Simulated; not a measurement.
# Na+ + HNa (Na₂H+): an exchange reaction of three atoms

How does the energy of Na+ + HNa (the system Na + HNa), charge +1 change over two coordinates at once? A grid of runs gives the map.

Method: RKS r2SCAN-D4/aug-cc-pVTZ; program: unnamed code.

## Step 1: Reference run: NaH, relaxed

File input.yaml:

```yaml
crystal:
  periodic: [false, false, false]
  atoms:
    - { symbol: H, position_ang: [0.0, 0.0, 0.0] }
    - { symbol: Na, position_ang: [1.97, 0.0, 0.0] }
basis:
  gaussian: { orbitals: aug-cc-pVTZ }
hamiltonian:
  xc: r2scan
  dispersion: d4
output:
  forces: true
relax:
  f_tol: 0.003
  max_steps: 120
```

The run is started by

```console
$ dft run input.yaml --threads 1 --pin off --max-ram 2560MiB --backend cpu --events-out ev --progress --plain --runs-dir out
```

The program printed (excerpt; [...] marks lines left out):

```text
Warning: RAYON_NUM_THREADS=1 ignored (pool sized by the plan → 1); use --threads N
[...]
Functional definition: r2SCAN
[...]
379 factors; their error is unknown
[...]
mean field -4430.51017122 eV, -162.8182456848 hartree, gradient 1.7e-5 eV, S^2 0.000000; 0 other end points of the search recorded, 0 dependent functions left out
[...]
reference -4430.51019005 eV, -162.8182463767 hartree; 6, 6 occupied and 67, 67 virtual orbitals, 379 factors
relax step   1: F+E_penalty+E_count = -4430.51359780 eV  Δ(F+E_penalty+E_count) = +0.000e0 eV  max|allowed force component| = 2.846e-1 eV/Å  Δτ_max = 0.0000 Å  (24 SCF iters, accepted)
[...]
relax step   3: F+E_penalty+E_count = -4430.52346705 eV  Δ(F+E_penalty+E_count) = -4.852e-3 eV  max|allowed force component| = 2.298e-2 eV/Å  Δτ_max = 0.0198 Å  (27 SCF iters, accepted)
[...]
relax step   4: F+E_penalty+E_count = -4430.52352210 eV  Δ(F+E_penalty+E_count) = -5.506e-5 eV  max|allowed force component| = 9.153e-4 eV/Å  Δτ_max = 0.0025 Å  (22 SCF iters, accepted)
379 factors; their error is unknown
mean field -4430.52013222 eV, -162.8186117445 hartree, gradient 1.7e-5 eV, S^2 0.000000; 1 other end points of the search recorded, 0 dependent functions left out
[...]
reference -4430.52015105 eV, -162.8186124368 hartree; 6, 6 occupied and 67, 67 virtual orbitals, 379 factors
Total energy: -4430.52354094 eV, -162.8187370130 hartree
Atom 0 at     0.033480    -0.000000     0.000000 Å, force     0.000915     0.000000    -0.000000 eV/Å
Atom 1 at     1.936520     0.000000    -0.000000 Å, force    -0.000915    -0.000000    -0.000000 eV/Å
Dipole moment:     1.342130     0.000000    -0.000000 e Å
```

Wall time 4 s (1 thread of Intel Xeon 6975P-C (Granite Rapids), shared host); peak memory 0.13 GiB.

Step by step:

```csv
step,energy from step 1 (eV),largest force component (eV/Å)
1,0.0000,0.2846
2,-0.0050,0.2261
3,-0.0099,0.0230
4,-0.0099,0.0009
```

The bond:

```csv
bond,before (Å),after (Å),change (Å)
H1–Na2,1.970,1.903,-0.067
```

## Step 2: The grid

The axes are (1) distance Na1–H2: 17 values from 1.576 to 3.176 Å; (2) distance H2–Na3: 17 values from 1.576 to 3.176 Å.

Nothing else is relaxed (the angle Na1–H2–Na3 is fixed at 180 degrees). Energies count from Na with charge +1 far from the relaxed HNa (each part in its own basis).

Below, 2 of the grid's runs; all are launched alike.

## Step 3: Grid point distance Na1–H2 = 2.023 Å, distance H2–Na3 = 1.929 Å

File input.yaml:

```yaml
crystal:
  periodic: [false, false, false]
  atoms:
    - { symbol: Na, position_ang: [-2.023, 0.0, 0.0] }
    - { symbol: H, position_ang: [0.0, 0.0, 0.0] }
    - { symbol: Na, position_ang: [1.929, 0.0, 0.0] }
total_charge: 1
basis:
  gaussian: { orbitals: aug-cc-pVTZ }
hamiltonian:
  xc: r2scan
  dispersion: d4
output:
  forces: true
```

The run is started by

```console
$ dft run input.yaml --threads 1 --pin off --max-ram 2560MiB --backend cpu --events-out ev --progress --plain --runs-dir out
```

The program printed (excerpt; [...] marks lines left out):

```text
Warning: RAYON_NUM_THREADS=1 ignored (pool sized by the plan → 1); use --threads N
[...]
[... 1 set-up line as earlier in the session ...]
[...]
694 factors; their error is unknown
[...]
mean field -8842.59000989 eV, -324.9591891407 hartree, gradient 1.4e-5 eV, S^2 0.000000; 0 other end points of the search recorded, 0 dependent functions left out
[...]
reference -8842.59002571 eV, -324.9591897220 hartree; 11, 11 occupied and 112, 112 virtual orbitals, 694 factors
Total energy: -8842.59535845 eV, -324.9593856967 hartree
Atom 0 at    -2.023000     0.000000     0.000000 Å, force     0.152309    -0.000000    -0.000000 eV/Å
Atom 1 at     0.000000     0.000000     0.000000 Å, force    -0.329089     0.000000     0.000000 eV/Å
Atom 2 at     1.929000     0.000000     0.000000 Å, force     0.176780    -0.000000    -0.000000 eV/Å
Dipole moment:    -0.034740     0.000000    -0.000000 e Å
```

Run time: 2.7 s. Hardware: 1 thread of Intel Xeon 6975P-C (Granite Rapids), shared host; peak memory 0.17 GiB.

That is −49.9 kcal/mol from the zero.

## Step 4: The run at distance Na1–H2 = 3.047 Å, distance H2–Na3 = 3.176 Å

File input.yaml:

```yaml
crystal:
  periodic: [false, false, false]
  atoms:
    - { symbol: Na, position_ang: [-3.047, 0.0, 0.0] }
    - { symbol: H, position_ang: [0.0, 0.0, 0.0] }
    - { symbol: Na, position_ang: [3.176, 0.0, 0.0] }
total_charge: 1
basis:
  gaussian: { orbitals: aug-cc-pVTZ }
hamiltonian:
  xc: r2scan
  dispersion: d4
output:
  forces: true
```

The run is started by

```console
$ dft run input.yaml --threads 1 --pin off --max-ram 2560MiB --backend cpu --events-out ev --progress --plain --runs-dir out
```

The program printed (excerpt; [...] marks lines left out):

```text
Warning: RAYON_NUM_THREADS=1 ignored (pool sized by the plan → 1); use --threads N
[...]
[... 1 set-up line as earlier in the session ...]
[...]
694 factors; their error is unknown
[...]
mean field -8840.99740908 eV, -324.9006621403 hartree, gradient 4.3e-5 eV, S^2 0.000000; 0 other end points of the search recorded, 0 dependent functions left out
[...]
reference -8840.99743243 eV, -324.9006629984 hartree; 11, 11 occupied and 112, 112 virtual orbitals, 694 factors
Total energy: -8841.03694949 eV, -324.9021152236 hartree
Atom 0 at    -3.047000     0.000000     0.000000 Å, force     0.847348    -0.000000    -0.000000 eV/Å
Atom 1 at     0.000000     0.000000     0.000000 Å, force    -0.051626    -0.000000     0.000000 eV/Å
Atom 2 at     3.176000     0.000000     0.000000 Å, force    -0.795722     0.000000    -0.000000 eV/Å
Dipole moment:     0.079119    -0.000000     0.000000 e Å
```

Run time: 2.4 s. Hardware: 1 thread of Intel Xeon 6975P-C (Granite Rapids), shared host; peak memory 0.17 GiB.

That is −14.0 kcal/mol from the zero.

## Step 5: Energy over the grid

153 points were computed, 136 more follow by symmetry. Energies in kcal/mol, from Na with charge +1 far from the relaxed HNa (each part in its own basis); the table lists every other line.

```
distance H2–Na3 (Å) ↓, distance Na1–H2 (Å) →  1.576  1.683  1.840  2.023  2.226  2.444  2.677  2.921  3.176
                                       3.176  −21.9  −27.5  −31.3  −31.8  −29.8  −26.3  −21.6  −16.5  −11.5
                                       2.921  −26.1  −31.7  −35.6  −36.1  −34.2  −30.9  −26.3  −21.3  −16.5
                                       2.677  −30.5  −36.0  −40.0  −40.6  −38.7  −35.5  −31.1  −26.3  −21.6
                                       2.444  −34.5  −40.1  −44.2  −44.8  −43.0  −39.9  −35.5  −30.9  −26.3
                                       2.226  −37.7  −43.3  −47.4  −48.1  −46.3  −43.0  −38.7  −34.2  −29.8
                                       2.023  −39.3  −45.0  −49.1  −49.9  −48.1  −44.8  −40.6  −36.1  −31.8
                                       1.840  −38.2  −44.1  −48.3  −49.1  −47.4  −44.2  −40.0  −35.6  −31.3
                                       1.683  −33.7  −39.7  −44.1  −45.0  −43.3  −40.1  −36.0  −31.7  −27.5
                                       1.576  −27.5  −33.7  −38.2  −39.3  −37.7  −34.5  −30.5  −26.1  −21.9
```

Geometry at the lowest point:

```xyz
3

Na   -1.929    0.000    0.000
H     0.000    0.000    0.000
Na    2.023    0.000    0.000
```

The largest force on an atom (eV/Å) at each point:

```csv
"distance H2–Na3 (Å) ↓, distance Na1–H2 (Å) →",1.576,1.683,1.840,2.023,2.226,2.444,2.677,2.921,3.176
3.176,3.53,2.36,1.23,0.70,0.72,0.83,0.91,0.88,0.81
2.921,3.61,2.44,1.31,0.77,0.79,0.81,0.88,0.86,0.88
2.677,3.65,2.49,1.36,0.80,0.81,0.84,0.86,0.88,0.91
2.444,3.59,2.43,1.31,0.75,0.75,0.74,0.84,0.81,0.83
2.226,3.45,2.29,1.15,0.55,0.55,0.75,0.81,0.79,0.72
2.023,3.05,1.88,0.75,0.16,0.55,0.75,0.80,0.77,0.70
1.840,3.00,1.80,0.63,0.75,1.15,1.31,1.36,1.31,1.23
1.683,3.09,1.86,1.80,1.88,2.29,2.43,2.49,2.44,2.36
1.576,3.17,3.09,3.00,3.05,3.45,3.59,3.65,3.61,3.53
```

## Step 6: Summary of results

| quantity | value |
| --- | --- |
| lowest point | distance Na1–H2 = 1.929 Å, distance H2–Na3 = 2.023 Å, −49.9 kcal/mol |
| highest computed point | distance Na1–H2 = 3.176 Å, distance H2–Na3 = 3.176 Å, 38.4 kcal/mol above the lowest |
| largest force on an atom (eV/Å) | 0.16 at distance Na1–H2 = 2.023 Å, distance H2–Na3 = 2.023 Å to 3.65 at distance Na1–H2 = 1.576 Å, distance H2–Na3 = 2.677 Å; 0.33 at the lowest point |
| time for the whole task | 6.7 min on 1 thread, shared host |

The lowest computed point is at distance Na1–H2 = 1.929 Å, distance H2–Na3 = 2.023 Å, −49.9 kcal/mol from Na with charge +1 far from the relaxed HNa (each part in its own basis). The highest computed point, distance Na1–H2 = 3.176 Å, distance H2–Na3 = 3.176 Å, lies 38.4 kcal/mol above the lowest. Round the minimum the two coordinates are nearly uncoupled. 
